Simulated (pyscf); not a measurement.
# Routes from `[SH][GeH3]` + `[FH]`

Candidate steps break at most two bonds and form at most two, but a search can end on another step: row 3 breaks three (Ge–S, Ge–H, H–F) and forms two (S–H and a new H–F), so that HF is given back. Each was searched with GFN2-xTB (tblite) first. Single points on ωB97X-D3(BJ)/def2-SVP structures (PySCF, gas phase). Energies: ωB97M-D3(BJ)/def2-TZVP, kJ/mol, from the separated reactants, singlet surface; ΔG‡ with ideal gas, 1 atm, RRHO with modes under 100 cm⁻¹ raised to 100, one conformer, R ln 2 for chiral ones without a mode under 150 cm⁻¹.

| products | type | ΔE‡ | ΔE | ΔG‡ 298 K | ΔG‡ 900 K | ν‡ (cm⁻¹) |
|---|---|---|---|---|---|---|
| H₂S + F–GeH₃ | four-centre exchange | 108.9 | -18.0 | 145.0 | 233.6 | 661i |
| F–GeH₂–SH + H₂ | four-centre exchange | 146.3 | -48.3 | 182.3 | 269.3 | 1207i |
| H₂S + GeH₂ [singlet] + HF | multi-bond step | 164.2 | +198.8 | – | – | 1624i |

A dash marks a saddle under its separated products, where this table gives no free-energy barrier. Row 1: On the reactant side the descent ends in a complex, 27.7 kJ/mol under the separated species and 140.2 kJ/mol under the saddle at ωB97X-D3(BJ)/def2-TZVP. Row 2: On the reactant side the descent ends in a complex (not fully relaxed), 26.9 kJ/mol under the separated species and 171.9 kJ/mol under the saddle at ωB97X-D3(BJ)/def2-TZVP. Row 3: On the reactant side the descent ends in a complex, 27.7 kJ/mol under the separated species and 197.4 kJ/mol under the saddle at ωB97X-D3(BJ)/def2-TZVP. On the product side the descent ends in an adduct with a Ge–S contact, 119.1 kJ/mol under the separated species and 57.5 kJ/mol under the saddle at ωB97X-D3(BJ)/def2-TZVP. 

Plain bond fissions and candidates not yet searched are not listed, and one of them may be faster. Each barrier is that of the saddle found; lower ones may exist. Elements up to Kr have no core potential and no relativistic terms here.
